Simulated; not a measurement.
We consider ScTlS2 (P6₃/mmc, No. 194; structure not from a measured cell), described by LDA (plane waves, PAW).

Numerical settings: plane-wave cutoff 520 eV, 12×12×4 k mesh (along the axes of the cell as run), Fermi–Dirac smearing 0.01 eV, scalar-relativistic PAW data made under PBE.

Cell (relaxed with PBEsol):

```cif
data_S4Sc2Tl2
_chemical_formula_sum 'Sc2 Tl2 S4'
_space_group_name_H-M_alt 'P 1'
_space_group_IT_number 1
_cell_length_a 3.72800
_cell_length_b 3.72800
_cell_length_c 14.73598
_cell_angle_alpha 90.000
_cell_angle_beta 90.000
_cell_angle_gamma 120.000
loop_
_space_group_symop_operation_xyz
  'x, y, z'
loop_
_atom_site_label
_atom_site_type_symbol
_atom_site_fract_x
_atom_site_fract_y
_atom_site_fract_z
_atom_site_occupancy
Sc1 Sc 0.00000 0.00000 0.50000 1
Sc2 Sc 0.00000 0.00000 0.00000 1
Tl1 Tl 0.66667 0.33333 0.75000 1
Tl2 Tl 0.33333 0.66667 0.25000 1
S1 S 0.33333 0.66667 0.90390 1
S2 S 0.66667 0.33333 0.09610 1
S3 S 0.66667 0.33333 0.40390 1
S4 S 0.33333 0.66667 0.59610 1
```

Question: Predict the band gap and smallest direct gap on the k points sampled.

Answer: 
- band gap: 0.71 eV
- smallest direct gap on the k points sampled: 1.46 eV

Note: cell and atoms aren't relaxed at this level (pressure -2.3 GPa).

Spin–orbit coupling is not included; with these elements it can move the gap by several tenths of an eV or more.

Computed values are for the static lattice.

The result took around 70 core-seconds (rough).
